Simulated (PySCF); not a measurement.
# C5H8 (cis-1,3-Pentadiene): levels of theory compared

We compute a comparison of 5 runs (BLYP/6-31G*, PBE/6-31G*, SVWN5/6-31G*, r2SCAN/6-31G*, CCSD(T)/6-31G*) of C5H8 (cis-1,3-Pentadiene). 

The calculation is run with PySCF 2.14.0.

2 further runs of the same task are left out: 2 set aside as unsound or not needed. Runs told in other sessions of the task aren't counted.

## Step 1: The system as given

C5H8: 13 atoms, total charge 0, spin state singlet. SMILES: `C=C/C=C\C`. One bond was lengthened or shortened from a relaxed shape.

Bond lengths: C1–C2 1.329 Å, C2–C3 1.446 Å, C3–C4 1.334 Å, C4–C5 1.721 Å, C1–H6 1.078 Å, C1–H7 1.077 Å, C2–H8 1.081 Å, C3–H9 1.083 Å, C4–H10 1.082 Å, C5–H11 1.087 Å, C5–H12 1.090 Å, C5–H13 1.090 Å. Some angles: C1–C2–C3 123.3°, C2–C3–C4 125.3°, C3–C4–C5 125.4°, C1–C2–H8 119.8°, C3–C2–H8 116.9°, C2–C1–H6 121.5°, C2–C1–H7 122.1°, C2–C3–H9 115.5°, C4–C3–H9 119.2°, C3–C4–H10 118.7°.

## Step 2: A single-point energy at BLYP/6-31G(d) (spherical functions) (run 1)

Input file input.py:

```python
from pyscf import gto, dft

mol = gto.M(
    atom=[
    ('C', (-0.253346, 1.260155, -2.206268)),
    ('C', (-0.007266, 0.608375, -1.074168)),
    ('C', (-1.047006, 0.131275, -0.190008)),
    ('C', (-0.844126, -0.522835, 0.955132)),
    ('C', (0.694560, -0.930860, 1.610250)),
    ('H', (-1.260396, 1.470255, -2.528678)),
    ('H', (0.536614, 1.609055, -2.849128)),
    ('H', (1.014014, 0.413495, -0.777008)),
    ('H', (-2.060966, 0.334475, -0.510068)),
    ('H', (-1.702386, -0.832405, 1.536002)),
    ('H', (0.582560, -1.475440, 2.544040)),
    ('H', (1.282130, -0.033670, 1.805000)),
    ('H', (1.259170, -1.552860, 0.915790)),
],
    basis='6-31g*',
    max_memory=1860,
    spin=0,
    verbose=4,
)

mf = dft.RKS(mol, xc='blyp')
mf.conv_tol = 1e-10
mf.grids.level = 5
mf.kernel()
if not mf.converged:
    mf = mf.newton().run(mf.mo_coeff, mf.mo_occ)

e_final = mf.e_tot
print(f'total energy: {e_final:.8f} hartree')
```

Started as:

```bash
$ OMP_NUM_THREADS=1 python input.py
```

What it wrote:

```text
PySCF version 2.14.0

[... 85 lines left out ...]
converged SCF energy = -195.17082878632
total energy: -195.17082879 hartree
```

Run time: 40 s. Hardware: 1 thread of Arm Neoverse N1, shared host; peak memory 0.44 GiB.

## Step 3: A single-point energy at PBE/6-31G(d) (spherical functions) (run 2)

Input file calc.py:

```python
from pyscf import gto, dft

mol = gto.M(
    atom='''
C   -0.253346   1.260155  -2.206268
C   -0.007266   0.608375  -1.074168
C   -1.047006   0.131275  -0.190008
C   -0.844126  -0.522835   0.955132
C    0.694560  -0.930860   1.610250
H   -1.260396   1.470255  -2.528678
H    0.536614   1.609055  -2.849128
H    1.014014   0.413495  -0.777008
H   -2.060966   0.334475  -0.510068
H   -1.702386  -0.832405   1.536002
H    0.582560  -1.475440   2.544040
H    1.282130  -0.033670   1.805000
H    1.259170  -1.552860   0.915790
''',
    verbose=3,
    basis='6-31g*',
    spin=0,
    max_memory=1860,
)

ks = dft.RKS(mol, xc='pbe')
ks.grids.level = 5
ks.conv_tol = 1e-10
ks.kernel()
if not ks.converged:
    ks = ks.newton().run(ks.mo_coeff, ks.mo_occ)

e_final = ks.e_tot
print('E = %.10f Eh' % e_final)
```

Started as:

```bash
$ OMP_NUM_THREADS=1 python calc.py
```

What it wrote:

```text
converged SCF energy = -195.003755920652
E = -195.0037559207 Eh
```

Wall time 40 s (1 thread of Arm Neoverse N1, shared host); peak memory 0.44 GiB.

Runs 3 to 4 aren't shown in full; the table further down has their settings and results.

## Step 4: The energy at CCSD(T)/6-31G(d) (spherical functions) (run 5)

Input file job.py:

```python
from pyscf import gto, cc

mol = gto.M(
    atom='''
C     -0.253346     1.260155    -2.206268
C     -0.007266     0.608375    -1.074168
C     -1.047006     0.131275    -0.190008
C     -0.844126    -0.522835     0.955132
C      0.694560    -0.930860     1.610250
H     -1.260396     1.470255    -2.528678
H      0.536614     1.609055    -2.849128
H      1.014014     0.413495    -0.777008
H     -2.060966     0.334475    -0.510068
H     -1.702386    -0.832405     1.536002
H      0.582560    -1.475440     2.544040
H      1.282130    -0.033670     1.805000
H      1.259170    -1.552860     0.915790
''',
    spin=0,
    max_memory=1860,
    verbose=3,
    basis='6-31g*',
)

calc0 = mol.RHF()
calc0.conv_tol = 1e-10
calc0.kernel()
if not calc0.converged:
    calc0 = calc0.newton().run(calc0.mo_coeff, calc0.mo_occ)

mycc = cc.CCSD(calc0, frozen=5)
mycc.kernel()
e_t = mycc.ccsd_t()
energy = mycc.e_tot + e_t
print('E(%s) = %.9f' % ('CCSD(T)', energy))
```

Started as:

```bash
$ OMP_NUM_THREADS=1 python job.py
```

What it wrote:

```text
converged SCF energy = -193.93477280055
E(CCSD) = -194.620029931042  E_corr = -0.6852571304922299
CCSD(T) correction = -0.0251616181103773
E(CCSD(T)) = -194.645191549
```

Wall time 60 s (1 thread of Arm Neoverse N1, shared host); peak memory 0.48 GiB.

## Step 5: All runs side by side

```tsv
run	level	integration grid	frozen core orbitals	energy (Eh)	dipole moment (D) of the reference	HOMO energy (eV)	LUMO energy (eV)	wall time
1	BLYP/6-31G* (spherical functions)	5	–	-195.170829	0.35	-5.05	-1.04	40 s
2	PBE/6-31G* (spherical functions)	5	–	-195.003756	0.35	-5.28	-1.25	40 s
3	SVWN5/6-31G* (spherical functions)	5	–	-193.415832	0.37	-5.43	-1.43	27 s
4	r2SCAN/6-31G* (spherical functions)	5	–	-195.148768	0.35	-5.51	-1.16	79 s
5	CCSD(T)/6-31G* (spherical functions)	–	5	-194.645192	0.35	-8.46	3.57	60 s
```

## Step 6: What came out

```
                                          quantity          value
                               run 5: total energy  -194.64519 Eh
       run 5: dipole moment (Hartree–Fock density)         0.35 D
        run 5: HOMO energy (Hartree–Fock orbitals)       -8.46 eV
        run 5: LUMO energy (Hartree–Fock orbitals)        3.57 eV
      run 5: HOMO–LUMO gap (Hartree–Fock orbitals)       12.04 eV
run 5: correlation energy (5 core orbitals frozen)     -710.4 mEh
                             run 5: (T) correction     -25.16 mEh
                              run 5: T1 diagnostic          0.011
```

In words: Over runs 1, 2, 3, 4 the dipole moment (its size) runs from 0.35 D (PBE/6-31G*) to 0.37 D (SVWN5/6-31G*). Over runs 1, 2, 3, 4 the HOMO–LUMO gap runs from 3.99 eV (SVWN5/6-31G*) to 4.35 eV (r2SCAN/6-31G*). Totals of different functionals can't be ranked against each other. All runs together took 4.1 min, the longest 79 s.
